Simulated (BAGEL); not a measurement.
# [SiH3]− (SMILES [SiH3-]) at CASPT2(8,7)/cc-pVTZ (density fitting with qzvpp-jkfit)

What is the vertical ionisation energy of [SiH3]− at CASPT2(8,7)/cc-pVTZ (density fitting with qzvpp-jkfit)? 

The results are computed with BAGEL 1.2.2.

2 further runs of the same task are left out: 2 that didn't finish.

### Step 1. Starting point

[SiH3]−: 4 atoms, total charge -1, spin state singlet. As SMILES, `[SiH3-]`. The shape is that of a PBE0-D4/def2-TZVPD optimisation.

Bond lengths: Si1–H2 1.546 Å, Si1–H3 1.546 Å, Si1–H4 1.546 Å. Angles: H2–Si1–H3 94.1°, H2–Si1–H4 94.1°, H3–Si1–H4 94.1°.

### Step 2. A single-point energy at CASPT2(8,7)/cc-pVTZ (density fitting with qzvpp-jkfit)

input.json

```json
{ "bagel": [

{
  "title": "molecule",
  "basis": "cc-pvtz.json",
  "df_basis": "qzvpp-jkfit",
  "angstrom": true,
  "geometry": [
    { "atom": "Si", "xyz": [       0.539700,      -0.050700,      -0.300900 ] },
    { "atom": "H", "xyz": [       0.426600,       0.622300,       1.085900 ] },
    { "atom": "H", "xyz": [      -0.298500,      -1.283700,       0.106800 ] },
    { "atom": "H", "xyz": [      -0.667800,       0.712200,      -0.891800 ] }
  ]
},

{ "title": "hf", "charge": -1 },

{ "title": "casscf", "nstate": 1, "nact": 7, "nclosed": 5, "charge": -1, "maxiter": 200, "natocc": true },

{ "title": "print", "file": "orbitals.molden", "orbitals": true },

{ "title": "smith", "method": "caspt2", "ms": true, "xms": true, "sssr": true, "shift": 0.0, "ncore": 5 }

]}
```

The basis set cc-pVTZ is read from a file made from the Basis Set Exchange's data (not shown).

Command:

```console
$ BAGEL_NUM_THREADS=1 BAGEL input.json > input.out
```

Log:

```text
* using 1 threads per process

  ===============================================================
  ===============================================================

  *** Geometry ***

  { "atom" : "Si", "xyz" : [      1.019885,     -0.095809,     -0.568619 ] },
  { "atom" : "H", "xyz" : [      0.806157,      1.175977,      2.052054 ] },
  { "atom" : "H", "xyz" : [     -0.564083,     -2.425841,      0.201823 ] },
  { "atom" : "H", "xyz" : [     -1.261959,      1.345863,     -1.685258 ] },

  Number of auxiliary basis functions:      182

  Since a DF basis is specified, we compute 2- and 3-index integrals:
    o Being stored without compression. Storage requirement is 0.008 GB

  Number of basis functions:       76
  Number of electrons      :       17

    * METHOD: MOLECULE                             0.04

  *** RHF ***

  === Nuclear Repulsion ===
    15.0809836817

[... 8 lines left out ...]
    * SCF iteration converged.
[... 1 line left out ...]
    * Permanent dipole moment:
[... 22 lines left out ...]
    * Second-order optimization converged. *
[... 11 lines left out ...]
     * ci vector, state   0, <S^2> = 0.0000
[... 4 lines left out ...]
    * METHOD: CASSCF                               2.15

    * METHOD: PRINT                                0.01

  === SMITH program ===

    * freezing 5 orbitals

    * Approximate memory requirement for SMITH calulation per MPI process:
      o Storage requirement for T-amplitude, lambda, and residual is 0.00 GB
      o Storage requirement for MO integrals is 0.00 GB
    * Calculating and saving rdm4f

    * Zeroth order energy : state  0       -1.7433736792

    * CASPT2 iteration is performed using redundant basis

      ---- iteration ----

        0    -0.11526587     0.00820995      0.07
        1    -0.11716262     0.00113680      0.07
        2    -0.11724463     0.00016330      0.07
        3    -0.11724563     0.00002401      0.07
        4    -0.11724569     0.00000516      0.07
        5    -0.11724569     0.00000083      0.07

      -------------------

    * CASPT2 energy : state  0     -290.8012816322
        reference weight              0.9450978829

    * METHOD: SMITH                                0.75

  ===============================================================
```

Wall time 3.3 s (1 thread of Arm Neoverse V1, shared host); peak memory 0.09 GiB.

### Step 3. Doublet neutral SiH3

input.json

```json
{ "bagel" : [

{
  "title" : "molecule",
  "basis" : "cc-pvtz.json",
  "df_basis" : "qzvpp-jkfit",
  "angstrom" : true,
  "geometry" : [
    { "atom" : "Si", "xyz" : [    0.539700,   -0.050700,   -0.300900 ] },
    { "atom" : "H", "xyz" : [    0.426600,    0.622300,    1.085900 ] },
    { "atom" : "H", "xyz" : [   -0.298500,   -1.283700,    0.106800 ] },
    { "atom" : "H", "xyz" : [   -0.667800,    0.712200,   -0.891800 ] }
  ]
},
{
  "title" : "hf",
  "charge" : 1
},
{
  "title" : "casscf",
  "nstate" : 1,
  "nact" : 7,
  "nclosed" : 5,
  "nspin" : 1,
  "maxiter" : 200,
  "natocc" : true
},
{
  "title" : "print",
  "file" : "orbitals.molden",
  "orbitals" : true
},
{
  "title" : "smith",
  "method" : "caspt2",
  "ms" : true,
  "xms" : true,
  "sssr" : true,
  "shift" : 0.0,
  "ncore" : 5
}

]}
```

The basis set cc-pVTZ is read from a file made from the Basis Set Exchange's data (not shown).

Command:

```console
$ BAGEL_NUM_THREADS=1 BAGEL input.json > input.out
```

Log:

```text
* using 1 threads per process

  ===============================================================
  ===============================================================

  *** Geometry ***

  { "atom" : "Si", "xyz" : [      1.019885,     -0.095809,     -0.568619 ] },
  { "atom" : "H", "xyz" : [      0.806157,      1.175977,      2.052054 ] },
  { "atom" : "H", "xyz" : [     -0.564083,     -2.425841,      0.201823 ] },
  { "atom" : "H", "xyz" : [     -1.261959,      1.345863,     -1.685258 ] },

  Number of auxiliary basis functions:      182

  Since a DF basis is specified, we compute 2- and 3-index integrals:
    o Being stored without compression. Storage requirement is 0.008 GB

  Number of basis functions:       76
  Number of electrons      :       17

    * METHOD: MOLECULE                             0.04

  *** RHF ***

  === Nuclear Repulsion ===
    15.0809836817

[... 8 lines left out ...]
    * SCF iteration converged.
[... 1 line left out ...]
    * Permanent dipole moment:
[... 22 lines left out ...]
    * Second-order optimization converged. *
[... 11 lines left out ...]
     * ci vector, state   0, <S^2> = 0.7500
[... 4 lines left out ...]
    * METHOD: CASSCF                               1.25

    * METHOD: PRINT                                0.01

  === SMITH program ===

    * freezing 5 orbitals

    * Approximate memory requirement for SMITH calulation per MPI process:
      o Storage requirement for T-amplitude, lambda, and residual is 0.00 GB
      o Storage requirement for MO integrals is 0.00 GB
    * Calculating and saving rdm4f

    * Zeroth order energy : state  0       -3.2482729905

    * CASPT2 iteration is performed using redundant basis

      ---- iteration ----

        0    -0.08327114     0.00539346      0.07
        1    -0.08433855     0.00077715      0.07
        2    -0.08438372     0.00011528      0.07
        3    -0.08438427     0.00001609      0.07
        4    -0.08438430     0.00000257      0.07
        5    -0.08438430     0.00000036      0.07

      -------------------

    * CASPT2 energy : state  0     -290.7465574706
        reference weight              0.9617249645

    * METHOD: SMITH                                0.77

  ===============================================================
```

Run time: 2.4 s. Hardware: 1 thread of Arm Neoverse V1, shared host; peak memory 0.09 GiB.

### Step 4. Summary of results

At CASPT2(8,7)/cc-pVTZ (density fitting with qzvpp-jkfit), 5 core orbitals frozen:

| quantity | value |
| --- | --- |
| singlet [SiH3]−: total energy | -290.80128 Eh |
| doublet neutral SiH3: total energy | -290.74656 Eh |
| vertical detachment energy (to the doublet neutral) | 1.489 eV |

In words: The vertical ionisation energy comes to 1.49 eV (144 kJ/mol).
